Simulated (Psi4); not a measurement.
**Si2H3F (SMILES F[Si][SiH3]) at U-wB97X-D/aug-cc-pVDZ (sweep point 4)**

What is the energy change on altering one bond length of Si2H3F at U-wB97X-D/aug-cc-pVDZ (sweep point 4)? 

Program for the calculation: Psi4 1.11.

### 1 The molecule

Si2H3F: 6 atoms, total charge 0, spin state triplet. SMILES: `F[Si][SiH3]`. The shape is that of a GFN2-xTB optimisation.

Bond lengths: F1–Si2 1.664 Å, Si2–Si3 2.271 Å, Si3–H4 1.471 Å, Si3–H5 1.463 Å, Si3–H6 1.471 Å. Angles: F1–Si2–Si3 109.4°, Si2–Si3–H4 116.3°, Si2–Si3–H5 100.6°, Si2–Si3–H6 116.1°, H4–Si3–H5 109.3°, H4–Si3–H6 104.9°, H5–Si3–H6 109.4°.

### 2 The energy at U-wB97X-D/aug-cc-pVDZ (sweep point 4)

Contents of job.in:

```
memory 1.6 GB

molecule molecule1 {
  0 3
  F      0.57750030    -4.28005960     2.37274012
  Si     2.23507357    -2.19280040     0.70373401
  Si    -0.33419807     1.02065998    -0.51547949
  H     -2.45076691     0.34007511    -2.18471237
  H      1.45756466     2.60171824    -1.90688484
  H     -1.48517356     2.51042557     1.53060257
  units bohr
  symmetry c1
}

set {
  basis                aug-cc-pVDZ
  reference            uks
  puream               true
  scf_type             pk
  dft_radial_points    99
  dft_spherical_points 590
  maxiter              150
}

e, wfn = energy('wb97x-d', return_wfn=True)
```

Started as:

```sh
$ psi4 job.in job.out -n 1
```

job.out:

```text
Psi4 1.11 release

   => Loading Basis Set <=

    Name: AUG-CC-PVDZ
    Role: ORBITAL
    Keyword: BASIS

   => WB97X-D: Empirical Dispersion <=

    Chai and Head-Gordon Dispersion Correction

        s6 =       1.000000

         ---------------------------------------------------------
                                   SCF
                              UKS Reference
                        1 Threads,   1525 MiB Core
         ---------------------------------------------------------

  ==> Geometry <==

    Molecular point group: c1
    Full point group: C1

    Geometry (in Bohr), charge = 0, multiplicity = 3:

       Center              X                  Y                   Z               Mass
    ------------   -----------------  -----------------  -----------------  -----------------
         F           -0.213187616738    -2.887160813411     1.760190279729    18.998403162730
         SI           1.444385653262    -0.799901613411     0.091184169729    27.976926534650
         SI          -1.124885986738     2.413558766589    -1.128029330271    27.976926534650
         H           -3.241454826738     1.732973896589    -2.797262210271     1.007825032230
         H            0.666876743262     3.994617026589    -2.519434680271     1.007825032230
         H           -2.275861476738     3.903324356589     0.918052729729     1.007825032230

  Running in c1 symmetry.

  Rotational constants: A =      0.65779  B =      0.11742  C =      0.10297 [cm^-1]
  Rotational constants: A =  19720.13457  B =   3520.07582  C =   3087.03889 [MHz]
  Nuclear repulsion =  132.965292049810330

  Charge       = 0
  Multiplicity = 3
  Electrons    = 40
  Nalpha       = 21
  Nbeta        = 19

  ==> Algorithm <==

  SCF Algorithm Type is PK.
  DIIS enabled.
  MOM disabled.
  Fractional occupation disabled.
  Guess Type is SAD.
  Energy threshold   = 1.00e-06
  Density threshold  = 1.00e-06
  Integral threshold = 1.00e-12

  ==> Primary Basis <==

  Basis Set: AUG-CC-PVDZ
    Blend: AUG-CC-PVDZ
    Number of shells: 46
    Number of basis functions: 104
    Number of Cartesian functions: 110
    Spherical Harmonics?: true
    Max angular momentum: 2

  ==> DFT Potential <==

   => LibXC <=

    Version 7.1.2

   => Composite Functional: WB97X-D <=

    wB97X-D Hyb-GGA Exchange-Correlation Functional

    Deriv               =              1
    GGA                 =           TRUE
    Meta                =          FALSE

    Exchange Hybrid     =           TRUE
    MP2 Hybrid          =          FALSE

   => Exchange-Correlation Functionals <=

    1.0000   wB97X-D range-separated functional

   => Exact (HF) Exchange <=

    0.7780            HF,LR [omega = 0.2000]
    0.2220               HF

   => LibXC Density Thresholds  <==

    XC_HYB_GGA_XC_WB97X_D:  1.00E-14

   => Molecular Quadrature <=

    Radial Scheme          =       TREUTLER
    Pruning Scheme         =           NONE
    Nuclear Scheme         =       TREUTLER

    Blocking Scheme        =         OCTREE
    BS radius alpha        =              1
    Pruning alpha          =              1
    Radial Points          =             99
    Spherical Points       =            590
    Total Points           =         338997
    Total Blocks           =           2477
    Max Points             =            256
    Max Functions          =            104
    Weights Tolerance      =       1.00E-15

  ==> Integral Setup <==

  Using in-core PK algorithm.
   Calculation information:
      Number of atoms:                   6
      Number of AO shells:              46
      Number of primitives:            152
      Number of atomic orbitals:       110
      Number of basis functions:       104

      Integral cutoff                 1.00e-12
      Number of threads:                 1

  Performing in-core PK
  Using 44725590 doubles for integral storage.
  We computed 574614 shell quartets total.
  Whereas there are 584821 unique shell quartets.

  Computing range-separated integrals for PK
  We computed 574614 wK shell quartets total.
  Whereas there are 584821 wK unique shell quartets.

  ==> DiskJK: Disk-Based J/K Matrices <==

    J tasked:                  Yes
    K tasked:                  Yes
    wK tasked:                 Yes
    Omega:               2.000E-01
    Memory [MiB]:              892
    Schwarz Cutoff:          1E-12

  Cached 25.0% of DFT collocation blocks in 0.229 [GiB].

  Minimum eigenvalue in the overlap matrix is 3.0091545445E-04.
  Reciprocal condition number of the overlap matrix is 3.6895039433E-05.
    Using symmetric orthogonalization.

  ==> Pre-Iterations <==

  SCF Guess: Superposition of Atomic Densities via on-the-fly atomic UHF (no occupation information).

   -------------------------
    Irrep   Nso     Nmo
   -------------------------
     A        104     104
   -------------------------
    Total     104     104
   -------------------------

  ==> Iterations <==

                        Total Energy        Delta E     RMS |[F,P]|

   @UKS iter SAD:  -679.87112019504434   -6.79871e+02   0.00000e+00
   @UKS iter   1:  -680.47354563700992   -6.02425e-01   3.81767e-03 DIIS/ADIIS
   @UKS iter   2:  -680.46695241136513    6.59323e-03   4.83461e-03 DIIS/ADIIS
   @UKS iter   3:  -680.54883761140945   -8.18852e-02   4.94285e-04 DIIS/ADIIS
   @UKS iter   4:  -680.55062569958352   -1.78809e-03   1.21783e-04 DIIS/ADIIS
   @UKS iter   5:  -680.55093677682987   -3.11077e-04   3.24286e-05 DIIS
   @UKS iter   6:  -680.55096515199489   -2.83752e-05   1.08354e-05 DIIS
   @UKS iter   7:  -680.55096856323257   -3.41124e-06   3.26880e-06 DIIS
   @UKS iter   8:  -680.55096888237233   -3.19140e-07   9.62130e-07 DIIS
  Energy and wave function converged.

  ==> Post-Iterations <==

   Electrons on quadrature grid:
      Nalpha   =   20.9999992081 ; deviation = -7.919e-07
      Nbeta    =   18.9999992092 ; deviation = -7.908e-07
      Ntotal   =   39.9999984173 ; deviation = -1.583e-06

   @Spin Contamination Metric:   3.859946023E-03
   @S^2 Expected:                2.000000000E+00
   @S^2 Observed:                2.003859946E+00
   @S   Expected:                1.000000000E+00
   @S   Observed:                1.000000000E+00

    Orbital Energies [Eh]
    ---------------------

    Alpha Occupied:

       1A    -66.348632     2A    -66.309714     3A    -24.830485
       4A     -5.454668     5A     -5.423152     6A     -3.800576
       7A     -3.799744     8A     -3.798433     9A     -3.769353
      10A     -3.766383    11A     -3.766087    12A     -1.288151
      13A     -0.690203    14A     -0.619283    15A     -0.533134
      16A     -0.531202    17A     -0.497930    18A     -0.452233
      19A     -0.448682    20A     -0.342822    21A     -0.266728

    Alpha Virtual:

      22A      0.029400    23A      0.036346    24A      0.042070
      25A      0.065267    26A      0.066624    27A      0.069603
      28A      0.073074    29A      0.074139    30A      0.088489
      31A      0.098031    32A      0.113807    33A      0.128849
      34A      0.139961    35A      0.145432    36A      0.158701
      37A      0.168087    38A      0.202177    39A      0.220378
      40A      0.230877    41A      0.252929    42A      0.261573
      43A      0.292567    44A      0.308997    45A      0.311513
      46A      0.312595    47A      0.328496    48A      0.348530
      49A      0.349100    50A      0.360283    51A      0.384131
      52A      0.397130    53A      0.407275    54A      0.451004
      55A      0.457135    56A      0.463350    57A      0.486285
      58A      0.494359    59A      0.500573    60A      0.509201
      61A      0.543559    62A      0.550136    63A      0.589542
      64A      0.600206    65A      0.608945    66A      0.616827
      67A      0.627447    68A      0.652648    69A      0.654051
      70A      0.699571    71A      0.726433    72A      0.740104
      73A      0.759995    74A      0.832935    75A      0.877029
      76A      0.882500    77A      0.893444    78A      1.095042
      79A      1.134328    80A      1.208694    81A      1.241878
      82A      1.273393    83A      1.297731    84A      1.393288
      85A      1.417740    86A      1.465998    87A      1.535306
      88A      1.596458    89A      1.611866    90A      1.719211
      91A      1.761405    92A      1.836589    93A      1.928383
      94A      1.962785    95A      2.000766    96A      2.006006
      97A      2.101674    98A      2.164251    99A      2.667569
     100A      4.518969   101A      4.534631   102A      4.605786
     103A      4.640636   104A      4.724173

    Beta Occupied:

       1A    -66.343119     2A    -66.308645     3A    -24.826534
       4A     -5.448465     5A     -5.421979     6A     -3.795110
       7A     -3.791055     8A     -3.787772     9A     -3.766272
      10A     -3.765583    11A     -3.765457    12A     -1.278473
      13A     -0.666896    14A     -0.600823    15A     -0.517278
      16A     -0.514571    17A     -0.464594    18A     -0.442019
      19A     -0.432938

    Beta Virtual:

      20A     -0.092811    21A     -0.024748    22A      0.042471
      23A      0.043215    24A      0.061587    25A      0.072475
      26A      0.078586    27A      0.081425    28A      0.088403
      29A      0.091789    30A      0.112446    31A      0.118581
      32A      0.132873    33A      0.144707    34A      0.153059
      35A      0.154166    36A      0.170860    37A      0.175521
      38A      0.211459    39A      0.229453    40A      0.238242
      41A      0.257458    42A      0.271902    43A      0.296307
      44A      0.310278    45A      0.315716    46A      0.316186
      47A      0.332664    48A      0.350870    49A      0.353711
      50A      0.363154    51A      0.384366    52A      0.398048
      53A      0.408039    54A      0.460232    55A      0.465534
      56A      0.473623    57A      0.499448    58A      0.499693
      59A      0.505871    60A      0.511818    61A      0.547994
      62A      0.564694    63A      0.596656    64A      0.621385
      65A      0.630465    66A      0.638495    67A      0.641681
      68A      0.659748    69A      0.673231    70A      0.708959
      71A      0.740960    72A      0.759716    73A      0.778056
      74A      0.846929    75A      0.883827    76A      0.885828
      77A      0.907576    78A      1.098377    79A      1.139938
      80A      1.213723    81A      1.245422    82A      1.276383
      83A      1.300791    84A      1.399501    85A      1.423070
      86A      1.468327    87A      1.546300    88A      1.603419
      89A      1.614624    90A      1.723458    91A      1.765570
      92A      1.840176    93A      1.931687    94A      1.967354
      95A      2.005467    96A      2.009935    97A      2.106726
      98A      2.167264    99A      2.677619   100A      4.527977
     101A      4.543854   102A      4.612942   103A      4.647109
     104A      4.729886

    Final Occupation by Irrep:
              A
    DOCC [    19 ]
    SOCC [     2 ]
    NA   [    21 ]
    NB   [    19 ]

  @UKS Final Energy:  -680.55096888237233

   => Energetics <=

    Nuclear Repulsion Energy =            132.9652920498103299
    One-Electron Energy =               -1207.9709520944675205
    Two-Electron Energy =                 432.9067997831850221
    DFT Exchange-Correlation Energy =     -38.4505678249308147
    Empirical Dispersion Energy =          -0.0015407959695256
    VV10 Nonlocal Energy =                  0.0000000000000000
    Total Energy =                       -680.5509688823723309

  UHF NO Occupations:
  HONO-2 :   19  A 1.9986454
  HONO-1 :   20  A 1.0000000
  HONO-0 :   21  A 1.0000000
  LUNO+0 :   22  A 0.0013546
  LUNO+1 :   23  A 0.0001964
  LUNO+2 :   24  A 0.0001432
  LUNO+3 :   25  A 0.0000739

Computation Completed

Properties will be evaluated at   0.000000,   0.000000,   0.000000 [a0]

Properties computed using the SCF density matrix

 Multipole Moments:

 ------------------------------------------------------------------------------------
     Multipole            Electronic (a.u.)      Nuclear  (a.u.)        Total (a.u.)
 ------------------------------------------------------------------------------------

 L = 1.  Multiply by 2.5417464519 to convert [e a0] to [Debye]
 Dipole X            :          2.4429258           -2.2961328            0.1467930
 Dipole Y            :         -5.7543782            6.2376681            0.4832899
 Dipole Z            :          2.7484969           -3.0727639           -0.3242670
 Magnitude           :                                                    0.6002219

 ------------------------------------------------------------------------------------

	total time  =         29 seconds =       0.48 minutes

    Psi4 run time: 0:00:29.28
```

It took 30 s on 1 thread of AMD EPYC 9B14 (Zen 4), shared host; peak memory 0.89 GiB.

(Part 1 of 2 ends here.)
